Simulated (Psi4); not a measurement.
**[BH4]− (SMILES [H][B-]([H])([H])[H]): TPSS/def2-TZVP (sweep point 5)**

What is the vertical ionisation energy of [BH4]− at TPSS/def2-TZVP (sweep point 5)? 

The results are computed with Psi4 1.11.

4 further runs of the same task are left out: 4 set aside as unsound or not needed.

## 1. The system as given

The species is [BH4]− (5 atoms), meant as a singlet with charge -1. As SMILES, `[H][B-]([H])([H])[H]`. The coordinates come from a GFN2-xTB relaxation.

Bond lengths: B1–H2 1.229 Å, B1–H3 1.229 Å, B1–H4 1.229 Å, B1–H5 1.229 Å. Angles: H2–B1–H3 109.5°, H2–B1–H4 109.5°, H2–B1–H5 109.5°, H3–B1–H4 109.5°, H3–B1–H5 109.5°, H4–B1–H5 109.5°.

## 2. The energy at TPSS/def2-TZVP (sweep point 5)

input.dat reads:

```
memory 1600 mb

molecule {
  -1 1
  B      0.000000    -0.000190    -0.000050
  H      0.011880    -0.020580     1.229120
  H      1.154650     0.011840    -0.420810
  H     -0.587600     1.007810    -0.387560
  H     -0.578930    -0.998880    -0.420690
  symmetry c1
}

set reference rks
set puream true
set scf_type pk
set dft_radial_points 75
set dft_spherical_points 302

result, w = energy('tpss/def2-TZVP', return_wfn=True)
```

Launch:

```bash
$ psi4 -n 1 input.dat output.dat
```

output.dat:

```text
[...]
  Running in c1 symmetry.
[...]
  Nuclear repulsion =   10.192673175633663
[...]
  Multiplicity = 1
[...]
  Nalpha       = 5
  Nbeta        = 5
[...]
    Number of basis functions: 55
[...]
   @RKS iter   1:   -26.94423036249810   -2.34542e-01   1.23999e-02 DIIS/ADIIS
[...]
   @RKS iter   6:   -27.27849928604478   -5.80150e-07   5.02923e-07 DIIS
[...]
    Orbital Energies [Eh]
    ---------------------
    Doubly Occupied:
       1A     -6.277444     2A     -0.211869     3A     -0.027480
       4A     -0.027421     5A     -0.027391
[...]
  @RKS Final Energy:   -27.27849928604478
   => Energetics <=
    Nuclear Repulsion Energy =             10.1926731756336633
    One-Electron Energy =                 -57.8486337556782289
    Two-Electron Energy =                  26.1221807185186847
    DFT Exchange-Correlation Energy =      -5.7447194245189044
    Empirical Dispersion Energy =           0.0000000000000000
    VV10 Nonlocal Energy =                  0.0000000000000000
    Total Energy =                        -27.2784992860447844
[...]
 Multipole Moments:
 ------------------------------------------------------------------------------------
     Multipole            Electronic (a.u.)      Nuclear  (a.u.)        Total (a.u.)
 ------------------------------------------------------------------------------------
 L = 1.  Multiply by 2.5417464519 to convert [e a0] to [Debye]
 Dipole X            :          0.0000277           -0.0000000            0.0000277
 Dipole Y            :         -0.0014640            0.0007126           -0.0007514
 Dipole Z            :         -0.0005937            0.0001950           -0.0003986
 Magnitude           :                                                    0.0008510
[...]
```

Run time: 4.2 s. Hardware: 1 thread of Intel Xeon 6975P-C (Granite Rapids), shared host; peak memory 0.67 GiB.

## 3. Doublet neutral BH4

job.inp reads:

```
memory 1.6 GB

molecule system {
  0 2
  B      0.000000    -0.000190    -0.000050
  H      0.011880    -0.020580     1.229120
  H      1.154650     0.011840    -0.420810
  H     -0.587600     1.007810    -0.387560
  H     -0.578930    -0.998880    -0.420690
  symmetry c1
}

set {
  basis                def2-TZVP
  reference            uks
  puream               true
  scf_type             pk
  dft_radial_points    75
  dft_spherical_points 302
  maxiter              150
}

e_tot, wfn = energy("tpss", return_wfn=True)
```

Launch:

```bash
$ psi4 -i job.inp -o job.out -n 1
```

job.out:

```text
[...]
  Running in c1 symmetry.
[...]
  Nuclear repulsion =   10.192673175633663
[...]
  Multiplicity = 2
[...]
  Nalpha       = 5
  Nbeta        = 4
[...]
    Number of basis functions: 55
[...]
   @UKS iter   1:   -26.98135640682105   -2.71668e-01   8.02909e-03 ADIIS/DIIS
[...]
   @UKS iter  14:   -27.12345328305914   -1.11939e-08   6.50960e-07 DIIS
[...]
   @S^2 Observed:                7.561654415E-01
[...]
    Orbital Energies [Eh]
    ---------------------
    Alpha Occupied:
       1A     -6.589521     2A     -0.524772     3A     -0.346341
       4A     -0.328231     5A     -0.328207
    Alpha Virtual:
       6A      0.040133     7A      0.074948     8A      0.074961
       9A      0.075830    10A      0.117931    11A      0.128153
      12A      0.128180    13A      0.219216    14A      0.312406
      15A      0.328343    16A      0.382058    17A      0.382093
      18A      0.388278    19A      0.561966    20A      0.672732
      21A      0.675997    22A      0.676077    23A      0.698197
      24A      0.839578    25A      0.859492    26A      0.859589
[...]
  @UKS Final Energy:   -27.12345328305914
   => Energetics <=
    Nuclear Repulsion Energy =             10.1926731756336633
    One-Electron Energy =                 -55.0695906300366005
    Two-Electron Energy =                  23.2267403254735001
    DFT Exchange-Correlation Energy =      -5.4732761541297066
    Empirical Dispersion Energy =           0.0000000000000000
    VV10 Nonlocal Energy =                  0.0000000000000000
    Total Energy =                        -27.1234532830591419
[...]
 Multipole Moments:
 ------------------------------------------------------------------------------------
     Multipole            Electronic (a.u.)      Nuclear  (a.u.)        Total (a.u.)
 ------------------------------------------------------------------------------------
 L = 1.  Multiply by 2.5417464519 to convert [e a0] to [Debye]
 Dipole X            :         -0.0002593           -0.0000000           -0.0002593
 Dipole Y            :          0.0011681            0.0007126            0.0018807
 Dipole Z            :          0.0002981            0.0001950            0.0004931
 Magnitude           :                                                    0.0019615
[...]
```

It took 11 s on 1 thread of Intel Xeon 6975P-C (Granite Rapids), shared host; peak memory 0.67 GiB.

## 4. Summary of results

At TPSS/def2-TZVP (sweep point 5):

| quantity | value |
| --- | --- |
| singlet [BH4]−: total energy | -27.27850 Eh |
| singlet [BH4]−: HOMO energy | -0.75 eV |
| singlet [BH4]−: LUMO energy | 6.44 eV |
| singlet [BH4]−: HOMO–LUMO gap (to an unbound level, set by the basis) | 7.19 eV |
| doublet neutral BH4: total energy | -27.12345 Eh |
| doublet neutral BH4: dipole moment | 0.00 D |
| doublet neutral BH4: HOMO energy (highest over α and β) | -8.20 eV |
| doublet neutral BH4: LUMO energy (lowest over α and β) | -7.74 eV |
| doublet neutral BH4: ⟨S²⟩ | 0.756 |
| vertical detachment energy (to the doublet neutral) | 4.219 eV |

What this shows: Removing an electron at fixed nuclei costs 4.22 eV (97 kcal/mol). The negative HOMO energy of the first species, 0.75 eV, lies 3.47 eV below that difference.
